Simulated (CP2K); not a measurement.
# One shape, several levels: BN2H5 (SMILES NBN)

Aim: a comparison of 4 runs (Pade/SZV-MOLOPT-SR-GTH, B3LYP/6-31G*, PBE0/TZV2P-MOLOPT-PBE0-GTH, revPBE-D3(BJ)/TZV2P-MOLOPT-PBE-GTH) of BN2H5. 

Program for the calculation: CP2K 2026.2.

**1. Starting point**

The species is BN2H5 (8 atoms), meant as a singlet with charge 0. SMILES: `NBN`. Geometry: relaxed at PBE0-D4/def2-TZVP.

Bond lengths: N1–B2 1.409 Å, B2–N3 1.409 Å, N1–H4 1.005 Å, N1–H5 1.002 Å, B2–H6 1.200 Å, N3–H7 1.003 Å, N3–H8 1.005 Å. Angles: N1–B2–N3 122.9°, N1–B2–H6 118.5°, N3–B2–H6 118.5°, B2–N1–H4 124.5°, B2–N1–H5 121.9°, B2–N3–H7 121.9°, B2–N3–H8 124.5°, H4–N1–H5 113.6°, H7–N3–H8 113.6°.

**2. A single-point energy at Pade/SZV-MOLOPT-SR-GTH (core potential) (run 1)**

molecule.xyz reads:

```xyz
8

N     -0.971000     0.516500    -0.581100
B      0.194200     0.386600     0.200500
N      0.848200    -0.845200     0.401400
H     -1.426800    -0.244500    -1.053400
H     -1.423900     1.400900    -0.713700
H      0.649700     1.368600     0.718000
H      1.676700    -0.919800     0.960900
H      0.545000    -1.720300     0.011600
```

molecule.inp reads:

```
&GLOBAL
   PROJECT molecule
   RUN_TYPE ENERGY
   PRINT_LEVEL MEDIUM
&END GLOBAL

&FORCE_EVAL
   METHOD QUICKSTEP
   &DFT
      BASIS_SET_FILE_NAME BASIS_MOLOPT
      POTENTIAL_FILE_NAME GTH_POTENTIALS
      CHARGE 0
      MULTIPLICITY 1
      ! Quickstep
      &QS
         METHOD GPW
         EPS_DEFAULT 1.0E-10
      &END QS
      ! plane-wave cutoff in Ry
      &MGRID
         CUTOFF 400
         REL_CUTOFF 50
         NGRIDS 4
      &END MGRID
      ! no periodic images
      &POISSON
         PERIODIC NONE
         POISSON_SOLVER WAVELET
      &END POISSON
      &SCF
         SCF_GUESS ATOMIC
         EPS_SCF 1.0E-06
         MAX_SCF 80
         ADDED_MOS 10
         &DIAGONALIZATION
            ALGORITHM STANDARD
         &END DIAGONALIZATION
         &MIXING
            METHOD PULAY_MIXING
            ALPHA 0.3
            NBUFFER 8
         &END MIXING
      &END SCF
      &XC
         &XC_FUNCTIONAL PADE
         &END XC_FUNCTIONAL
      &END XC
      ! extra output
      &PRINT
         &MOMENTS
            PERIODIC F
            REFERENCE COM
            MAX_MOMENT 1
         &END MOMENTS
         &MO ON
            ENERGIES T
            OCCUPATION_NUMBERS T
            NDIGITS 6
            &EACH
               QS_SCF 0
            &END EACH
            ADD_LAST NUMERIC
         &END MO
         &HIRSHFELD OFF
         &END HIRSHFELD
      &END PRINT
   &END DFT
   ! atoms, cell and kinds
   &SUBSYS
      &CELL
         ABC [angstrom] 13.1 13.1 13.1
         PERIODIC NONE
      &END CELL
      &TOPOLOGY
         COORD_FILE_NAME molecule.xyz
         COORD_FILE_FORMAT XYZ
         &CENTER_COORDINATES
         &END CENTER_COORDINATES
      &END TOPOLOGY
      &KIND N
         BASIS_SET SZV-MOLOPT-SR-GTH-q5
         POTENTIAL GTH-PADE-q5
      &END KIND
      &KIND B
         BASIS_SET SZV-MOLOPT-SR-GTH-q3
         POTENTIAL GTH-PADE-q3
      &END KIND
      &KIND H
         BASIS_SET SZV-MOLOPT-SR-GTH-q1
         POTENTIAL GTH-PADE-q1
      &END KIND
   &END SUBSYS
&END FORCE_EVAL
```

On the command line:

```bash
$ OMP_NUM_THREADS=1 cp2k.psmp molecule.inp > molecule.out
```

What it wrote:

```text
CP2K| version string:                                       CP2K version 2026.2
[...]
 GLOBAL| Method name                                                        CP2K
[...]
 GLOBAL| Run type                                                         ENERGY
[...]
 *** WARNING in qs_environment.F:2210 :: More added MOs requested than     ***
 *** available. The full set of unoccupied MOs will be used. Use           ***
 *** 'ADDED_MOS -1' to always use all available MOs and to get rid of this ***
[...]
 DFT| Spin restricted Kohn-Sham (RKS) calculation                            RKS
 DFT| Multiplicity                                                             1
[...]
 DFT| Charge                                                                   0
[...]
 FUNCTIONAL| PADE:
 QS| Method:                                                                 GPW
[...]
 QS| Density cutoff [a.u.]:                                                200.0
[...]
 QS| Relative density cutoff [a.u.]:                                        25.0
[...]
                             - Atoms:                                          8
[...]
                             - Spherical basis functions:                     17
[...]
 Number of electrons:                                                         18
[...]
     1 NoMix/Diag. 0.30E+00    2.3     1.50881445       -24.8151349548 -2.48E+01
[...]
    16 Pulay/Diag. 0.30E+00    2.1     0.00000026       -25.5888878624 -2.16E-06
  *** SCF run converged in    16 steps ***
[...]
  Overlap energy of the core charge distribution:               0.00000718017113
  Self energy of the core charge distribution:                -61.67828971488949
  Core Hamiltonian energy:                                     19.72902045584175
  Hartree energy:                                              24.24729339049093
  Exchange-correlation energy:                                 -7.88691917402247
  Total energy:                                               -25.58888786240815
[...]
                     Mulliken Population Analysis
 #  Atom  Element  Kind  Atomic population                           Net charge
       1     N        1          5.607352                             -0.607352
       2     B        2          2.880318                              0.119682
       3     N        1          5.607373                             -0.607373
       4     H        3          0.743928                              0.256072
       5     H        3          0.733195                              0.266805
       6     H        3          0.950726                              0.049274
       7     H        3          0.733193                              0.266807
       8     H        3          0.743914                              0.256086
 # Total charge                             18.000000                 -0.000000
[...]
  Dipole moment [Debye]
    X= -0.5646976E+00 Y= -0.1217079E+01 Z= -0.6409776E+00  Total=      1.4869489
 ENERGY| Total FORCE_EVAL ( QS ) energy [hartree]            -25.588887862408153
[...]
```

It took 36 s on 1 thread of Arm Neoverse V1, shared host; peak memory 2.4 GiB.

**3. A single-point energy at B3LYP/6-31G(d) (spherical functions) (run 2)**

mol.inp reads:

```
&GLOBAL
 PROJECT mol
 RUN_TYPE ENERGY
 PRINT_LEVEL MEDIUM
&END

&FORCE_EVAL
 METHOD QS
 &DFT
  BASIS_SET_FILE_NAME ./6_31gs.basis
  POTENTIAL_FILE_NAME POTENTIAL
  CHARGE 0
  MULTIPLICITY 1
  &QS
   METHOD GAPW
   EPS_DEFAULT 1.0E-10
  &END
  &MGRID
   CUTOFF 280
   REL_CUTOFF 50
   NGRIDS 4
  &END
  &POISSON
   PERIODIC NONE
   POISSON_SOLVER WAVELET
  &END
  &SCF
   SCF_GUESS ATOMIC
   EPS_SCF 1.0E-07
   MAX_SCF 100
   ADDED_MOS 3
   &DIAGONALIZATION
    ALGORITHM STANDARD
   &END
   &MIXING
    METHOD DIRECT_P_MIXING
    ALPHA 0.4
   &END
  &END
  &XC
   &XC_FUNCTIONAL
    &HYB_GGA_XC_B3LYP
    &END
   &END
   &HF
    FRACTION 0.2
    &SCREENING
     EPS_SCHWARZ 1.0E-10
     SCREEN_ON_INITIAL_P F
    &END
    &INTERACTION_POTENTIAL
     POTENTIAL_TYPE COULOMB
    &END
    &MEMORY
     MAX_MEMORY 1050
    &END
   &END
  &END
  &PRINT
   &MOMENTS
    PERIODIC F
    REFERENCE COM
    MAX_MOMENT 1
   &END
   &MO ON
    ENERGIES T
    OCCUPATION_NUMBERS T
    NDIGITS 6
    &EACH
     QS_SCF 0
    &END
    ADD_LAST NUMERIC
   &END
   &LOWDIN ON
   &END
   &HIRSHFELD OFF
   &END
  &END
 &END
 &SUBSYS
  &CELL
   ABC [angstrom] 13.1 13.1 13.1
   PERIODIC NONE
  &END
  &COORD
   UNIT bohr
   N     -1.8349241     0.9760435    -1.0981199
   B      0.3669848     0.7305681     0.3788901
   N      1.6028657    -1.5971965     0.7585361
   H     -2.6962612    -0.4620380    -1.9906375
   H     -2.6907810     2.6473173    -1.3486975
   H      1.2277551     2.5862792     1.3568234
   H      3.1685038    -1.7381701     1.8158378
   H      1.0299007    -3.2508959     0.0219208
  &END
  &TOPOLOGY
   &CENTER_COORDINATES
   &END
  &END
  &KIND N
   BASIS_SET 6-31Gs
   POTENTIAL ALL
   LEBEDEV_GRID 194
   RADIAL_GRID 100
  &END
  &KIND B
   BASIS_SET 6-31Gs
   POTENTIAL ALL
   LEBEDEV_GRID 194
   RADIAL_GRID 100
  &END
  &KIND H
   BASIS_SET 6-31Gs
   POTENTIAL ALL
   LEBEDEV_GRID 194
   RADIAL_GRID 100
  &END
 &END
&END
```

On the command line:

```bash
$ OMP_NUM_THREADS=1 cp2k.psmp -i mol.inp -o mol.out
```

What it wrote:

```text
CP2K| version string:                                       CP2K version 2026.2
[...]
 GLOBAL| Method name                                                        CP2K
[...]
 GLOBAL| Run type                                                         ENERGY
[...]
 DFT| Spin restricted Kohn-Sham (RKS) calculation                            RKS
 DFT| Multiplicity                                                             1
[...]
 DFT| Charge                                                                   0
[...]
 FUNCTIONAL| HYB_GGA_XC_B3LYP:
[...]
 QS| Method:                                                                GAPW
[...]
 QS| Density cutoff [a.u.]:                                                140.0
[...]
 QS| Relative density cutoff [a.u.]:                                        25.0
[...]
                             - Atoms:                                          8
[...]
                             - Spherical basis functions:                     52
[...]
 Number of electrons:                                                         24
[...]
     1 P_Mix/Diag. 0.40E+00    4.3     0.82749890      -137.8758216182 -1.38E+02
[...]
    13 DIIS/Diag.  0.40E-07    2.7     0.00000003      -137.4358813170 -2.16E-12
  *** SCF run converged in    13 steps ***
[...]
  Overlap energy of the core charge distribution:               0.00001424102568
  Self energy of the core charge distribution:               -118.90386108952306
  Core Hamiltonian energy:                                    -18.27794876548915
  Hartree energy:                                              42.97318283531125
  Exchange-correlation energy:                                 -6.71538593934824
  Hartree-Fock Exchange energy:                                -3.79739722540541
[...]
                     Mulliken Population Analysis
 #  Atom  Element  Kind  Atomic population                           Net charge
       1     N        1          7.737113                             -0.737113
       2     B        2          4.689506                              0.310494
       3     N        1          7.737110                             -0.737110
       4     H        3          0.699394                              0.300606
       5     H        3          0.682710                              0.317290
       6     H        3          1.072076                             -0.072076
       7     H        3          0.682733                              0.317267
       8     H        3          0.699359                              0.300641
 # Total charge                             24.000000                 -0.000000
[...]
  Dipole moment [Debye]
    X= -0.5663286E+00 Y= -0.1220478E+01 Z= -0.6428153E+00  Total=      1.4911422
 ENERGY| Total FORCE_EVAL ( QS ) energy [hartree]           -137.435881316997097
[...]
```

Wall time 39 s (1 thread of Arm Neoverse V1, shared host); peak memory 0.97 GiB.

Run 3 isn't shown in full; the table further down has it.

**4. The energy at revPBE-D3(BJ)/TZV2P-MOLOPT-PBE-GTH (core potential) (run 4)**

run.inp reads:

```
&GLOBAL
  PROJECT run
  RUN_TYPE ENERGY
  PRINT_LEVEL MEDIUM
&END GLOBAL
&FORCE_EVAL
  METHOD Quickstep
  &DFT
    BASIS_SET_FILE_NAME BASIS_MOLOPT_UZH
    POTENTIAL_FILE_NAME POTENTIAL_UZH
    CHARGE 0
    MULTIPLICITY 1
    &QS
      METHOD GPW
      EPS_DEFAULT 1.0E-10
    &END QS
    &MGRID
      CUTOFF 400
      REL_CUTOFF 50
      NGRIDS 4
    &END MGRID
    &POISSON
      PERIODIC NONE
      POISSON_SOLVER WAVELET
    &END POISSON
    &SCF
      SCF_GUESS ATOMIC
      EPS_SCF 1.0E-06
      MAX_SCF 80
      ADDED_MOS 3
      &DIAGONALIZATION
        ALGORITHM STANDARD
      &END DIAGONALIZATION
      &MIXING
        METHOD BROYDEN_MIXING
        ALPHA 0.2
        NBUFFER 8
      &END MIXING
    &END SCF
    &XC
      &XC_FUNCTIONAL
        &PBE
          PARAMETRIZATION REVPBE
        &END PBE
      &END XC_FUNCTIONAL
      &VDW_POTENTIAL
        POTENTIAL_TYPE PAIR_POTENTIAL
        &PAIR_POTENTIAL
          TYPE DFTD3(BJ)
          PARAMETER_FILE_NAME dftd3.dat
          REFERENCE_FUNCTIONAL revPBE
          R_CUTOFF 15
        &END PAIR_POTENTIAL
      &END VDW_POTENTIAL
    &END XC
    &PRINT
      &MOMENTS
        PERIODIC F
        REFERENCE COM
        MAX_MOMENT 1
      &END MOMENTS
      &MO ON
        ENERGIES T
        OCCUPATION_NUMBERS T
        NDIGITS 6
        &EACH
          QS_SCF 0
        &END EACH
        ADD_LAST NUMERIC
      &END MO
      &HIRSHFELD OFF
      &END HIRSHFELD
    &END PRINT
  &END DFT
  &SUBSYS
    &CELL
      ABC [angstrom] 13.1 13.1 13.1
      PERIODIC NONE
    &END CELL
    &COORD
      N     -0.971000     0.516500    -0.581100
      B      0.194200     0.386600     0.200500
      N      0.848200    -0.845200     0.401400
      H     -1.426800    -0.244500    -1.053400
      H     -1.423900     1.400900    -0.713700
      H      0.649700     1.368600     0.718000
      H      1.676700    -0.919800     0.960900
      H      0.545000    -1.720300     0.011600
    &END COORD
    &TOPOLOGY
      &CENTER_COORDINATES
      &END CENTER_COORDINATES
    &END TOPOLOGY
    &KIND N
      BASIS_SET TZV2P-MOLOPT-PBE-GTH-q5
      POTENTIAL GTH-PBE-q5
    &END KIND
    &KIND B
      BASIS_SET TZV2P-MOLOPT-PBE-GTH-q3
      POTENTIAL GTH-PBE-q3
    &END KIND
    &KIND H
      BASIS_SET TZV2P-MOLOPT-PBE-GTH-q1
      POTENTIAL GTH-PBE-q1
    &END KIND
  &END SUBSYS
&END FORCE_EVAL
```

On the command line:

```bash
$ OMP_NUM_THREADS=1 cp2k.psmp run.inp > run.out
```

What it wrote:

```text
CP2K| version string:                                       CP2K version 2026.2
[...]
 GLOBAL| Method name                                                        CP2K
[...]
 GLOBAL| Run type                                                         ENERGY
[...]
 DFT| Spin restricted Kohn-Sham (RKS) calculation                            RKS
 DFT| Multiplicity                                                             1
[...]
 DFT| Charge                                                                   0
[...]
 FUNCTIONAL| PBE:
[...]
 QS| Method:                                                                 GPW
[...]
 QS| Density cutoff [a.u.]:                                                200.0
[...]
 QS| Relative density cutoff [a.u.]:                                        25.0
[...]
                             - Atoms:                                          8
[...]
                             - Spherical basis functions:                    157
[...]
 Number of electrons:                                                         18
[...]
     1 NoMix/Diag. 0.20E+00    3.9     1.23284143       -25.3494610688 -2.53E+01
[...]
    29 Broy./Diag. 0.20E+00    4.4     0.00000099       -25.8242346860 -1.16E-06
  *** SCF run converged in    29 steps ***
[...]
  Overlap energy of the core charge distribution:               0.00000356686720
  Self energy of the core charge distribution:                -62.78094094610932
  Core Hamiltonian energy:                                     19.46866433354151
  Hartree energy:                                              25.55642335326696
  Exchange-correlation energy:                                 -8.05828249294407
  Dispersion energy:                                           -0.01010250061601
  Total energy:                                               -25.82423468599371
[...]
                     Mulliken Population Analysis
 #  Atom  Element  Kind  Atomic population                           Net charge
       1     N        1          5.214273                             -0.214273
       2     B        2          2.389225                              0.610775
       3     N        1          5.214406                             -0.214406
       4     H        3          1.034711                             -0.034711
       5     H        3          1.033376                             -0.033376
       6     H        3          1.045976                             -0.045976
       7     H        3          1.033053                             -0.033053
       8     H        3          1.034981                             -0.034981
 # Total charge                             18.000000                  0.000000
[...]
  Dipole moment [Debye]
    X= -0.5218409E+00 Y= -0.1124818E+01 Z= -0.5924421E+00  Total=      1.3742350
 ENERGY| Total FORCE_EVAL ( QS ) energy [hartree]            -25.824234685993712
[...]
```

Run time: 2.1 min. Hardware: 1 thread of Arm Neoverse V1, shared host; peak memory 2.7 GiB.

**5. Overview of the runs**

```
run                                                level  core potential  scheme  energy (Eh)  dipole moment (D)  HOMO energy (eV)  LUMO energy (eV)  wall time
  1              Pade/SZV-MOLOPT-SR-GTH (core potential)        GTH-PADE     GPW   -25.588888               1.49             -4.25              3.28       36 s
  2                   B3LYP/6-31G* (spherical functions)            none    GAPW  -137.435881               1.49             -6.11              2.44       39 s
  3          PBE0/TZV2P-MOLOPT-PBE0-GTH (core potential)        GTH-PBE0     GPW   -25.757111               1.35             -6.85              1.70    3.3 min
  4  revPBE-D3(BJ)/TZV2P-MOLOPT-PBE-GTH (core potential)         GTH-PBE     GPW   -25.824235               1.37             -5.47              0.95    2.1 min
```

**6. Summary of results**

| quantity | value |
| --- | --- |
| run 4: total energy | -25.82423 Eh |
| run 4: dipole moment | 1.37 D |
| run 4: HOMO energy | -5.47 eV |
| run 4: LUMO energy | 0.95 eV |
| run 4: HOMO–LUMO gap | 6.42 eV |
| run 4: dispersion energy | -26.52 kJ/mol |

In words: The dipole moment (its size) runs from 1.35 D (PBE0/TZV2P-MOLOPT-PBE0-GTH) to 1.49 D (B3LYP/6-31G*). The two ends differ in method and basis and core potential. The HOMO–LUMO gap runs from 6.42 eV (revPBE-D3(BJ)/TZV2P-MOLOPT-PBE-GTH) to 8.55 eV (B3LYP/6-31G*). Totals of different functionals can't be ranked against each other. Some runs of one species differ in core potentials or relativity; totals across that change don't compare. In run 1 the basis is minimal, so the values are rough. All runs together took 6.6 min, the longest 3.3 min.
